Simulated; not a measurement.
# Zinc-blende ZnSe: surface energy of the (110) face (lowest termination tried) by level of theory

No measured value is used here.

```csv
level (code),value (J/m²)
PBE,0.31
PBEsol,0.41
r²SCAN,…
```

**Question.** Fill in the missing entries.

**Answer.** 
- r²SCAN, value (J/m²): 0.42

Computed faces are unreconstructed. Each level is taken at its own relaxed cell. The program's density-functional and Hartree–Fock values are scalar-relativistic unless marked +SOC, with PAW data made under PBE.
